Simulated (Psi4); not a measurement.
# BP86/6-311++G(2d,2p) (density fitting, sweep point 8) run of C4H6 (1,2-butadiene)

What is the vertical electron affinity of C4H6 (1,2-butadiene) at BP86/6-311++G(2d,2p) (density fitting, sweep point 8)? 

The results are computed with Psi4 1.11.

## 1. The molecule

C4H6 has 10 atoms, charge 0, and is taken as a singlet. As SMILES, `C=C=CC`. The shape is that of a PBE0-D4/def2-TZVP optimisation.

Bond lengths: C1–C2 1.301 Å, C2–C3 1.301 Å, C3–C4 1.498 Å, C1–H5 1.086 Å, C1–H6 1.086 Å, C3–H7 1.089 Å, C4–H8 1.094 Å, C4–H9 1.090 Å, C4–H10 1.094 Å. Some angles: C1–C2–C3 179.8°, C2–C3–C4 124.8°, C2–C1–H5 121.3°, C2–C1–H6 121.3°, C2–C3–H7 117.8°, C4–C3–H7 117.3°, C3–C4–H8 110.7°, C3–C4–H9 111.2°, C3–C4–H10 110.7°, H5–C1–H6 117.4°.

## 2. A single-point energy at BP86/6-311++G(2d,2p) (density fitting, sweep point 8)

File c4h6.inp:

```
memory 1600 MB

molecule mol {
  0 1
  C     -1.028170     1.640200    -0.807680
  C     -0.215030     0.655980    -0.558970
  C      0.595630    -0.329840    -0.305630
  C      0.514080    -1.216670     0.898340
  H     -1.938560     1.489100    -1.379480
  H     -0.821990     2.645600    -0.453790
  H      1.393720    -0.527930    -1.019220
  H      0.380720    -2.261210     0.601840
  H     -0.317990    -0.932190     1.542300
  H      1.437620    -1.163020     1.482300
  units angstrom
  symmetry c1
}

set basis 6-311++G(2d,2p)
set puream true
set scf_type df
set dft_radial_points 99
set dft_spherical_points 590

e, wfn = energy('bp86', return_wfn=True)
```

Started as:

```sh
$ psi4 c4h6.inp c4h6.out -n 1
```

c4h6.out, cut to the lines that bear on the results:

```text
[...]
  Running in c1 symmetry.
[...]
  Nuclear repulsion =  102.773155451458933
[...]
  Multiplicity = 1
[...]
  Nalpha       = 15
  Nbeta        = 15
[...]
    Number of basis functions: 168
[...]
   @DF-RKS iter   1:  -155.34827605036048   -1.23414e-01   6.64747e-03 DIIS/ADIIS
[...]
   @DF-RKS iter  10:  -156.01803174257324   -9.10156e-08   5.38460e-07 DIIS
[...]
    Orbital Energies [Eh]
    ---------------------
    Doubly Occupied:
       1A     -9.904780     2A     -9.903612     3A     -9.896109
       4A     -9.895736     5A     -0.735327     6A     -0.673909
       7A     -0.595128     8A     -0.466046     9A     -0.420550
      10A     -0.400134    11A     -0.379427    12A     -0.373675
      13A     -0.336770    14A     -0.239483    15A     -0.226472
[...]
  @DF-RKS Final Energy:  -156.01803174257324
   => Energetics <=
    Nuclear Repulsion Energy =            102.7731554514589334
    One-Electron Energy =                -411.5195444186585974
    Two-Electron Energy =                 176.6397137587962334
    DFT Exchange-Correlation Energy =     -23.9113565341698120
    Empirical Dispersion Energy =           0.0000000000000000
    VV10 Nonlocal Energy =                  0.0000000000000000
    Total Energy =                       -156.0180317425732426
[...]
 Multipole Moments:
 ------------------------------------------------------------------------------------
     Multipole            Electronic (a.u.)      Nuclear  (a.u.)        Total (a.u.)
 ------------------------------------------------------------------------------------
 L = 1.  Multiply by 2.5417464519 to convert [e a0] to [Debye]
 Dipole X            :         -0.2123032            0.2778785            0.0655753
 Dipole Y            :          1.4165531           -1.5603883           -0.1438352
 Dipole Z            :         -1.5105291            1.6109302            0.1004011
 Magnitude           :                                                    0.1872674
[...]
```

It took 43 s on 1 thread of Intel Xeon at 2.70GHz, shared host; peak memory 1.1 GiB.

## 3. The doublet anion at the same level

File job.dat:

```
memory 1600 MB

molecule system {
  -1 2
  C     -1.028170     1.640200    -0.807680
  C     -0.215030     0.655980    -0.558970
  C      0.595630    -0.329840    -0.305630
  C      0.514080    -1.216670     0.898340
  H     -1.938560     1.489100    -1.379480
  H     -0.821990     2.645600    -0.453790
  H      1.393720    -0.527930    -1.019220
  H      0.380720    -2.261210     0.601840
  H     -0.317990    -0.932190     1.542300
  H      1.437620    -1.163020     1.482300
  symmetry c1
}

set basis 6-311++G(2d,2p)
set reference uks
set puream true
set scf_type df
set dft_radial_points 99
set dft_spherical_points 590
set maxiter 100

energy("bp86")
```

Started as:

```sh
$ psi4 job.dat job.out -n 1
```

job.out, cut to the lines that bear on the results:

```text
[...]
  Running in c1 symmetry.
[...]
  Nuclear repulsion =  102.773155451458933
[...]
  Multiplicity = 2
[...]
  Nalpha       = 16
  Nbeta        = 15
[...]
    Number of basis functions: 168
[...]
   @DF-UKS iter   1:  -154.88331385329300    3.41548e-01   8.07107e-03 DIIS/ADIIS
[...]
   @DF-UKS iter  14:  -155.99819390932572   -1.45837e-07   5.87718e-07 DIIS
[...]
   @S^2 Observed:                7.501416973E-01
[...]
    Orbital Energies [Eh]
    ---------------------
    Alpha Occupied:
       1A     -9.772808     2A     -9.770596     3A     -9.766240
       4A     -9.758085     5A     -0.602831     6A     -0.542609
       7A     -0.461667     8A     -0.335434     9A     -0.289922
      10A     -0.273820    11A     -0.245322    12A     -0.237901
      13A     -0.201737    14A     -0.111863    15A     -0.094956
      16A      0.063067
    Alpha Virtual:
      17A      0.079039    18A      0.086332    19A      0.088437
      20A      0.098976    21A      0.101425    22A      0.110324
      23A      0.118698    24A      0.145306    25A      0.157440
[...]
  @DF-UKS Final Energy:  -155.99819390932572
   => Energetics <=
    Nuclear Repulsion Energy =            102.7731554514589334
    One-Electron Energy =                -415.4580871157278921
    Two-Electron Energy =                 180.6870462503796944
    DFT Exchange-Correlation Energy =     -24.0003084954364461
    Empirical Dispersion Energy =           0.0000000000000000
    VV10 Nonlocal Energy =                  0.0000000000000000
    Total Energy =                       -155.9981939093257211
[...]
 Multipole Moments:
 ------------------------------------------------------------------------------------
     Multipole            Electronic (a.u.)      Nuclear  (a.u.)        Total (a.u.)
 ------------------------------------------------------------------------------------
 L = 1.  Multiply by 2.5417464519 to convert [e a0] to [Debye]
 Dipole X            :         -1.7864646            0.2778785           -1.5085861
 Dipole Y            :          3.2961751           -1.5603883            1.7357868
 Dipole Z            :         -1.9592173            1.6109302           -0.3482871
 Magnitude           :                                                    2.3259604
[...]
```

Wall time 79 s (1 thread of Intel Xeon at 2.70GHz, shared host); peak memory 1.1 GiB.

## 4. Summary of results

Level: BP86/6-311++G(2d,2p) (density fitting, sweep point 8).

| quantity | value |
| --- | --- |
| singlet C4H6: total energy | -156.01803 Eh |
| singlet C4H6: dipole moment | 0.48 D |
| singlet C4H6: HOMO energy | -6.16 eV |
| singlet C4H6: LUMO energy | -0.84 eV |
| singlet C4H6: HOMO–LUMO gap | 5.32 eV |
| doublet anion: total energy | -155.99819 Eh |
| doublet anion: HOMO energy (highest over α and β) | 1.72 eV |
| doublet anion: LUMO energy (lowest over α and β) | 2.01 eV |
| doublet anion: ⟨S²⟩ | 0.750 |
| vertical electron affinity (to the doublet anion) | -0.540 eV |

**Reading.** The anion lies 0.54 eV (12.4 kcal/mol) above the neutral: the electron isn't bound at this level, and such a value depends on the basis. The HOMO (doublet anion) lies at positive energy, 1.72 eV, as semi-local functionals often give for anions; only total energies tell whether the electron is bound.
